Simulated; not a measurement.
Nudged elastic band run: C₂H₆N

The input (input.yaml):

```yaml
crystal:
  periodic: [false, false, false]
  atoms:
    - { symbol: C, position_ang: [-0.555608, 0.653591, -0.584365] }
    - { symbol: C, position_ang: [0.396817, -0.326325, 0.074309] }
    - { symbol: "N", position_ang: [0.042083, -0.605794, 1.430088] }
    - { symbol: H, position_ang: [-1.581275, 0.255344, -0.577359] }
    - { symbol: H, position_ang: [-0.268733, 0.855463, -1.627493] }
    - { symbol: H, position_ang: [-0.565462, 1.607633, -0.036212] }
    - { symbol: H, position_ang: [1.439809, 0.059389, 0.026303] }
    - { symbol: H, position_ang: [0.440053, -1.272971, -0.50969] }
    - { symbol: H, position_ang: [0.740914, -1.272629, 1.787317] }
magnetization:
  spin_polarized: true
  initial_magnetization: 1
basis:
  gaussian: { orbitals: def2-SVP }
hamiltonian:
  xc: pbe0
  dispersion: d4
neb:
  order_check: false
  images: 6
  f_tol: 0.05
  max_iterations: 60
  climbing: false
  final_atoms:
    - { symbol: C, position_ang: [-0.19068643, 0.92286713, -0.84241605] }
    - { symbol: C, position_ang: [0.39365818, -0.22845356, -0.11356813] }
    - { symbol: "N", position_ang: [-0.28095432, -0.45538319, 1.14995048] }
    - { symbol: H, position_ang: [-1.24073136, -0.7528185, 0.98413664] }
    - { symbol: H, position_ang: [-0.01661122, 1.05413406, -1.91289687] }
    - { symbol: H, position_ang: [-0.63311214, 1.74297365, -0.27075079] }
    - { symbol: H, position_ang: [1.46150178, -0.01438526, 0.1121667] }
    - { symbol: H, position_ang: [0.42501671, -1.11066641, -0.79336577] }
    - { symbol: H, position_ang: [0.17051681, -1.20456692, 1.66964178] }
  initial_path:
    images:
      - { positions_ang: [[-0.555608, 0.653591, -0.584365], [0.396817, -0.326325, 0.074309], [0.042083, -0.605794, 1.430088], [-1.581275, 0.255344, -0.577359], [-0.268733, 0.855463, -1.627493], [-0.565462, 1.607633, -0.036212], [1.439809, 0.059389, 0.026303], [0.440053, -1.272971, -0.50969], [0.740914, -1.272629, 1.787317]] }
      - { positions_ang: [[-0.54991346, 0.65003075, -0.62787357], [0.37810824, -0.31928671, 0.03989525], [-0.02857368, -0.60489793, 1.38325134], [-1.39676083, 0.17539864, -0.31786921], [-0.24714377, 0.86988405, -1.66810214], [-0.59286166, 1.61760227, -0.08265469], [1.41911313, 0.08091812, 0.02370587], [0.4441833, -1.24923632, -0.55094123], [0.66244672, -1.26671187, 1.78348637]] }
      - { positions_ang: [[-0.54421891, 0.64647051, -0.67138213], [0.35939947, -0.31224843, 0.00548151], [-0.09923036, -0.60400186, 1.33641468], [-1.21224665, 0.09545328, -0.05837942], [-0.22555453, 0.8843051, -1.70871128], [-0.62026132, 1.62757154, -0.12909739], [1.39841727, 0.10244723, 0.02110873], [0.4483136, -1.22550164, -0.59219245], [0.58397945, -1.26079473, 1.77965575]] }
      - { positions_ang: [[-0.53852437, 0.64291026, -0.7148907], [0.34069071, -0.30521014, -0.02893224], [-0.16988704, -0.60310579, 1.28957803], [-1.02773248, 0.01550792, 0.20111038], [-0.2039653, 0.89872615, -1.74932042], [-0.64766098, 1.63754081, -0.17554008], [1.3777214, 0.12397635, 0.0185116], [0.45244389, -1.20176696, -0.63344368], [0.50551217, -1.2548776, 1.77582512]] }
      - { positions_ang: [[-0.48639272, 0.68137828, -0.75175513], [0.34023945, -0.29122851, -0.05577183], [-0.21603523, -0.58161853, 1.24955838], [-0.97908339, -0.1285153, 0.42418118], [-0.1679479, 0.92710773, -1.7900924], [-0.65732529, 1.65687519, -0.20904563], [1.38082037, 0.11343717, 0.03077784], [0.45029585, -1.17858059, -0.67396879], [0.42402686, -1.24515445, 1.75901437]] }
      - { positions_ang: [[-0.38782395, 0.76187456, -0.78197544], [0.35804569, -0.27030352, -0.07503727], [-0.23767493, -0.53954008, 1.21635575], [-1.06629938, -0.33661636, 0.610833], [-0.11750234, 0.96944984, -1.83102722], [-0.64925424, 1.68557468, -0.22961401], [1.40771417, 0.0708297, 0.05790746], [0.44186947, -1.15594253, -0.71376778], [0.33952351, -1.23162527, 1.72922351]] }
      - { positions_ang: [[-0.28925519, 0.84237085, -0.81219574], [0.37585194, -0.24937854, -0.0943027], [-0.25931462, -0.49746164, 1.18315312], [-1.15351537, -0.54471743, 0.79748482], [-0.06705678, 1.01179195, -1.87196204], [-0.64118319, 1.71427416, -0.2501824], [1.43460798, 0.02822222, 0.08503708], [0.43344309, -1.13330447, -0.75356677], [0.25502016, -1.2180961, 1.69943265]] }
      - { positions_ang: [[-0.19068643, 0.92286713, -0.84241605], [0.39365818, -0.22845356, -0.11356813], [-0.28095432, -0.45538319, 1.14995048], [-1.24073136, -0.7528185, 0.98413664], [-0.01661122, 1.05413406, -1.91289687], [-0.63311214, 1.74297365, -0.27075079], [1.46150178, -0.01438526, 0.1121667], [0.42501671, -1.11066641, -0.79336577], [0.17051681, -1.20456692, 1.66964178]] }
```

Launched with:

```bash
$ dft run input.yaml --threads 2 --pin off --max-ram 3072MiB --backend cpu --events-out ev --progress --plain --runs-dir out
```

Output, in part (warnings, iteration lines, the closing report on the highest movable image, with atoms numbered from 0):

```
NEB end point (image 0): max|allowed force component| = 1.402e-2 eV/Å (the criterion of neb.relax_end_points is 1.000e-2)
NEB end point (image 7): max|allowed force component| = 7.760e-3 eV/Å (the criterion of neb.relax_end_points is 1.000e-2)
NEB iter   1: max|band force component| = 5.222e0 eV/Å  barrier→ = 4.1124 eV  barrier← = 3.9858 eV  Δτ_max = 0.2000 Å  (261 SCF iters)
NEB iter   2: max|band force component| = 2.667e0 eV/Å  barrier→ = 2.7445 eV  barrier← = 2.6178 eV  Δτ_max = 0.2000 Å  (204 SCF iters)
NEB iter   3: max|band force component| = 1.384e0 eV/Å  barrier→ = 2.2283 eV  barrier← = 2.1017 eV  Δτ_max = 0.1960 Å  (206 SCF iters)
NEB iter   4: max|band force component| = 9.634e-1 eV/Å  barrier→ = 1.7559 eV  barrier← = 1.6292 eV  Δτ_max = 0.2000 Å  (200 SCF iters)
NEB iter   5: max|band force component| = 6.991e-1 eV/Å  barrier→ = 1.7180 eV  barrier← = 1.5914 eV  Δτ_max = 0.1991 Å  (199 SCF iters)
NEB iter   6: max|band force component| = 1.578e0 eV/Å  barrier→ = 1.3721 eV  barrier← = 1.2455 eV  Δτ_max = 0.0997 Å  (190 SCF iters)
NEB iter   7: max|band force component| = 5.239e-1 eV/Å  barrier→ = 1.2082 eV  barrier← = 1.0816 eV  Δτ_max = 0.1973 Å  (195 SCF iters)
NEB iter   8: max|band force component| = 7.171e-1 eV/Å  barrier→ = 0.9150 eV  barrier← = 0.7883 eV  Δτ_max = 0.1009 Å  (192 SCF iters)
NEB iter   9: max|band force component| = 4.461e-1 eV/Å  barrier→ = 0.7847 eV  barrier← = 0.6581 eV  Δτ_max = 0.1010 Å  (193 SCF iters)
NEB iter  10: max|band force component| = 4.591e-1 eV/Å  barrier→ = 0.6587 eV  barrier← = 0.5320 eV  Δτ_max = 0.0502 Å  (192 SCF iters)
NEB iter  11: max|band force component| = 2.419e-1 eV/Å  barrier→ = 0.6274 eV  barrier← = 0.5008 eV  Δτ_max = 0.1006 Å  (193 SCF iters)
NEB iter  12: max|band force component| = 1.843e-1 eV/Å  barrier→ = 0.5463 eV  barrier← = 0.4196 eV  Δτ_max = 0.1006 Å  (191 SCF iters)
NEB iter  13: max|band force component| = 1.599e-1 eV/Å  barrier→ = 0.4933 eV  barrier← = 0.3667 eV  Δτ_max = 0.1004 Å  (190 SCF iters)
NEB iter  14: max|band force component| = 1.517e-1 eV/Å  barrier→ = 0.4984 eV  barrier← = 0.3718 eV  Δτ_max = 0.1000 Å  (190 SCF iters)
NEB iter  15: max|band force component| = 1.818e-1 eV/Å  barrier→ = 0.4212 eV  barrier← = 0.2946 eV  Δτ_max = 0.1005 Å  (193 SCF iters)
NEB iter  16: max|band force component| = 1.734e-1 eV/Å  barrier→ = 0.3398 eV  barrier← = 0.2132 eV  Δτ_max = 0.0999 Å  (194 SCF iters)
NEB iter  17: max|band force component| = 1.420e-1 eV/Å  barrier→ = 0.3132 eV  barrier← = 0.1866 eV  Δτ_max = 0.0997 Å  (192 SCF iters)
NEB iter  18: max|band force component| = 1.152e-1 eV/Å  barrier→ = 0.2622 eV  barrier← = 0.1356 eV  Δτ_max = 0.0999 Å  (191 SCF iters)
NEB iter  19: max|band force component| = 9.206e-2 eV/Å  barrier→ = 0.2235 eV  barrier← = 0.0968 eV  Δτ_max = 0.0999 Å  (193 SCF iters)
NEB iter  20: max|band force component| = 1.167e-1 eV/Å  barrier→ = 0.2248 eV  barrier← = 0.0982 eV  Δτ_max = 0.0913 Å  (194 SCF iters)
NEB iter  21: max|band force component| = 8.255e-2 eV/Å  barrier→ = 0.2254 eV  barrier← = 0.0988 eV  Δτ_max = 0.0995 Å  (190 SCF iters)
NEB iter  22: max|band force component| = 1.762e-1 eV/Å  barrier→ = 0.2245 eV  barrier← = 0.0979 eV  Δτ_max = 0.0500 Å  (181 SCF iters)
NEB iter  23: max|band force component| = 1.382e-1 eV/Å  barrier→ = 0.2419 eV  barrier← = 0.1152 eV  Δτ_max = 0.0994 Å  (200 SCF iters)
NEB iter  24: max|band force component| = 3.245e-1 eV/Å  barrier→ = 0.2249 eV  barrier← = 0.0983 eV  Δτ_max = 0.1000 Å  (187 SCF iters)
NEB iter  25: max|band force component| = 4.065e-1 eV/Å  barrier→ = 0.2633 eV  barrier← = 0.1367 eV  Δτ_max = 0.0998 Å  (191 SCF iters)
NEB iter  26: max|band force component| = 5.386e-1 eV/Å  barrier→ = 0.3004 eV  barrier← = 0.1737 eV  Δτ_max = 0.1963 Å  (186 SCF iters)
NEB iter  27: max|band force component| = 6.432e-1 eV/Å  barrier→ = 0.3664 eV  barrier← = 0.2397 eV  Δτ_max = 0.2000 Å  (194 SCF iters)
NEB iter  28: max|band force component| = 8.288e-1 eV/Å  barrier→ = 0.6550 eV  barrier← = 0.5283 eV  Δτ_max = 0.1953 Å  (191 SCF iters)
NEB iter  29: max|band force component| = 7.638e-1 eV/Å  barrier→ = 0.5346 eV  barrier← = 0.4080 eV  Δτ_max = 0.1985 Å  (189 SCF iters)
NEB iter  30: max|band force component| = 4.470e-1 eV/Å  barrier→ = 0.3229 eV  barrier← = 0.1963 eV  Δτ_max = 0.2000 Å  (188 SCF iters)
NEB iter  31: max|band force component| = 2.337e-1 eV/Å  barrier→ = 0.2251 eV  barrier← = 0.0984 eV  Δτ_max = 0.1967 Å  (191 SCF iters)
NEB iter  32: max|band force component| = 1.752e-1 eV/Å  barrier→ = 0.2253 eV  barrier← = 0.0987 eV  Δτ_max = 0.1990 Å  (186 SCF iters)
NEB iter  33: max|band force component| = 7.086e-1 eV/Å  barrier→ = 0.2251 eV  barrier← = 0.0985 eV  Δτ_max = 0.0983 Å  (194 SCF iters)
NEB iter  34: max|band force component| = 6.254e-2 eV/Å  barrier→ = 0.2248 eV  barrier← = 0.0982 eV  Δτ_max = 0.0429 Å  (178 SCF iters)
NEB iter  35: max|band force component| = 3.865e-2 eV/Å  barrier→ = 0.2248 eV  barrier← = 0.0982 eV  Δτ_max = 0.0000 Å  (357 SCF iters)
Total energy: -3652.82645108 eV, -134.2388961024 hartree
Atom 0 at    -0.152822     0.955271    -0.816491 Å, force     0.004368    -0.003365     0.000662 eV/Å
Atom 1 at     0.479254    -0.128357    -0.016220 Å, force    -0.001632     0.003136     0.001311 eV/Å
Atom 2 at    -0.388328    -0.586222     1.065202 Å, force     0.001550    -0.002070    -0.001811 eV/Å
Atom 3 at    -1.257472    -0.950663     0.676822 Å, force     0.000205     0.002078     0.002492 eV/Å
Atom 4 at    -1.084274     0.761645    -1.357661 Å, force    -0.006929    -0.001759     0.002436 eV/Å
Atom 5 at     0.243967     1.972114    -0.835618 Å, force     0.003578     0.001169    -0.003493 eV/Å
Atom 6 at     1.415789     0.243894     0.430638 Å, force    -0.001114     0.002013     0.001925 eV/Å
Atom 7 at     0.783150    -0.945383    -0.713656 Å, force     0.002544     0.000966     0.001678 eV/Å
Atom 8 at     0.049335    -1.368598     1.549882 Å, force    -0.002571    -0.002169    -0.005202 eV/Å
Dipole moment:     0.039754    -0.244855    -0.130788 e Å
```

The run converged. The profile has 3 maxima (images 1, 4, 6) with wells between them (images 2, 5): this band takes more than one step, which may be the mechanism or a detour left from its start path. No image climbed, so the highest image needn't sit at the top of the path.

Final band (atoms are numbered from 1 in the order of the input):

```tsv
image	path coordinate (Å)	energy (kcal/mol)	C1–H4 (Å)	N3–H4 (Å)
0	0.00	0.0	1.10	2.72
1	1.80	3.5	1.10	3.30
2	3.60	2.1	1.10	3.01
3	5.40	4.2	1.10	2.49
4	7.20	4.5	2.46	1.02
5	9.00	3.6	2.60	1.02
6	10.80	5.2	2.66	1.02
7	12.60	2.9	2.69	1.02
```

Time of the run: 5.2 min on 2 threads of Intel(R) Xeon(R) Platinum 8559C (Emerald Rapids), with other jobs on the host, peak memory 0.18 GiB.
